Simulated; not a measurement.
## HBC, triplet along the scale of all distances

Starting geometry (PBE0/def2-TZVP stationary point for this spin, not checked as a minimum):

```yaml
atoms:
  - { symbol: B, position_ang: [0.0000, 0.0000, 0.0901] }
  - { symbol: C, position_ang: [0.0000, 0.0000, -1.3588] }
  - { symbol: H, position_ang: [0.0000, 0.0000, 1.2688] }
```

From there all distances are scaled together; atoms are numbered as listed. Energies are in kJ/mol, counted from the starting geometry at the same level.

Basis 6-31G. Only valence electrons are correlated (noble-gas cores frozen). Prefix R: restricted or restricted open-shell reference; prefix U: unrestricted. Active spaces: valence = (8e, 9o) chosen from the atoms' valence shells.

Unrestricted rows (U) aren't spin-pure: their determinants' ⟨S²⟩ exceeds S(S+1) by up to 0.93, so they mix in states of higher spin, at the starting point too. Coupled cluster chose its determinant by trial CCSD, here up to 0.36 eV above the lowest Hartree–Fock solution of its kind, and MP2 stands on that determinant too. Runs in a small pair space aren't shown, since their orbitals change along the scan. The reference follows the lowest state, whose symmetry changes from Π to Σ⁻ or Δ between 1.000 and 1.136.

Full CI is exact within this basis and frozen core; it isn't the basis-set limit. The frozen core follows each run's orbitals, which can shift R against U totals by a few meV.

```csv
scale of all distances,full CI,unpaired electrons (full CI),error RMP2,error UCCSD,error UCCSD(T),error RCCSDT(Q),error UCCSDT(Q),error NEVPT2 (valence space)
0.890,56.0,2.07,-12.6,-4.1,-1.8,-0.1,0.0,1.3
1.000,0.0,2.13,0.0,0.0,0.0,0.0,0.0,0.0
1.136,56.3,2.07,3.1,4.1,0.7,0.1,0.2,0.2
1.319,220.7,2.16,50.7,14.1,3.8,0.0,-0.7,-0.9
1.515,386.8,2.33,79.7,15.2*,7.6*,-1.3,-2.1,0.4
1.766,523.4,2.50,74.0,5.4,5.2,0.3,-0.2,3.4
1.973,590.7,2.64,81.5,0.2,2.3,0.5,0.0,4.8
2.373,663.6,3.15,113.7,-3.9,0.1,0.4*,-0.2,4.0
```

An asterisk marks runs whose energy the program itself flagged as in doubt.

Unpaired electrons are Σ n²(2−n)² over natural occupations. Errors are those of relative energies. In total energy the starting point itself misses full CI by: RMP2 84.5, UCCSD 14.3, UCCSD(T) 4.6, RCCSDT(Q) 0.2, UCCSDT(Q) 0.0, NEVPT2 (valence space) 27.0 kJ/mol.

Spread of the error over the points with a reference, to 2.373 (largest less smallest): RCCSDT(Q) 1.8, UCCSDT(Q) 2.3, NEVPT2 (valence space) 5.7, UCCSD(T) 9.5, UCCSD 19.3, RMP2 126.3 kJ/mol.

Going outwards, the relative energy of UCCSD first misses by more than 4.2 kJ/mol (1 kcal/mol) at 1.319.

Going outwards, the relative energy of NEVPT2 (valence space) first misses by more than 4.2 kJ/mol (1 kcal/mol) at 1.973.

Run times: 192 timed runs behind this (inputs of 3 atoms) needed 0.15 to 73 s of wall time each (median 1.3 s), on one thread of Intel Xeon Platinum 8488C. For example: PBE0/6-31G (8 runs), 0.33 to 3 s each; PBE/6-31G (8 runs), 0.27 to 2.5 s each; CCSD(T)/6-31G (16 runs), 0.6 to 4.9 s each; CCSDT(Q)/6-31G (16 runs), 1.9 to 7 s each; CCSDTQ/6-31G (16 runs), 17 to 73 s each. Launch command: `dft run in.yaml --threads 1 --pin off --events-out ev --progress --plain --max-ram 2393MiB`. Each time covers all that its run computed. The hosts were shared, and the program was a development build.
